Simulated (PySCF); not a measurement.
F2, triplet, at the geometry of the source list (a higher spin typed on purpose: for a closed-shell molecule this is an excited state).

PySCF was given this input:
```python
from pyscf import gto, scf, dft, solvent

mol = gto.M(
    atom='''
F     0.70040000   -0.01650000    0.00860000
F    -0.70040000    0.01650000   -0.00860000
''',
    basis='6-31+g*',
    spin=2,
    verbose=3,
)

mf = dft.UKS(mol)
mf.xc = 'pbe0'
mf = mf.PCM()
mf.with_solvent.method = 'IEF-PCM'
mf.with_solvent.eps = 2.3741
mf.with_solvent.vdw_scale = 1.1
mf.kernel()
mf.analyze()
```

### Question
What does this run give for the nuclear repulsion energy, HOMO energy, <S^2>, number of basis functions, total energy, dipole moment?

### Answer

```yaml
nuclear_repulsion_energy: 30.5884 Eh
HOMO energy: -8.61 eV
"<S^2>": 2.009
number_of_basis_functions: 36
total_energy: -199.2135 Eh
dipole_moment: 0.00 D
```

These values belong to the state on which the SCF converged, which isn't shown to be the lowest.
